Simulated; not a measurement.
Species: N-[methyl(methylamino)boranyl]methanamine, C3H11BN2, charge 0, multiplicity 1. SMILES: CNB(C)NC
Geometry from a B3LYP-D3(BJ)/def2-TZVP optimisation:
```
B
N 1 1.4192
H 2 1.0072 1 119.26
N 1 1.4205 2 119.19 3 0.00
H 4 1.0037 1 118.86 2 -180.00
C 2 1.4479 3 113.51 1 -180.00
H 6 1.0882 2 109.78 3 180.00
H 6 1.0953 7 107.52 2 122.10
H 6 1.0953 7 107.52 8 115.80
C 4 1.4487 5 115.07 1 180.00
H 10 1.0898 4 110.47 5 0.00
H 10 1.0962 11 107.31 4 -122.24
H 10 1.0962 11 107.31 12 -115.51
C 1 1.5854 2 121.48 3 -180.00
H 14 1.0923 1 112.13 2 -180.00
H 14 1.0939 15 107.12 1 123.04
H 14 1.0939 15 107.12 16 113.93
```
Charge 0, spin multiplicity 1.


Wanted: enthalpy of formation at 298 K (from the atomisation energy, B3LYP-D3(BJ)/def2-TZVP harmonic zero-point and thermal terms from the program, and the atoms' enthalpies of formation in the G2/97 table, which holds older values for B and Si; no spin-orbit terms, and no core term in the frozen-core levels), in kJ/mol. Valence correlation only, unless marked. UHF or UKS for open shells. Spin-orbit coupling is left out. Non-relativistic. The coupled-cluster limit lacks core correlation, which all-electron functionals hold. CBS marks a two-point X^-3 extrapolation of the correlation energy; Hartree-Fock from the larger set.

```tsv
level	program	enthalpy of formation at 298 K (kJ/mol)
HF/aug-cc-pVQZ	unnamed code	1492.0
```

### Question
Predict the CCSD(T)/CBS(cc-pVTZ,cc-pVQZ) result.

### Answer
-221.5 kJ/mol, so HF/aug-cc-pVQZ differs from it by 1713.5 kJ/mol.
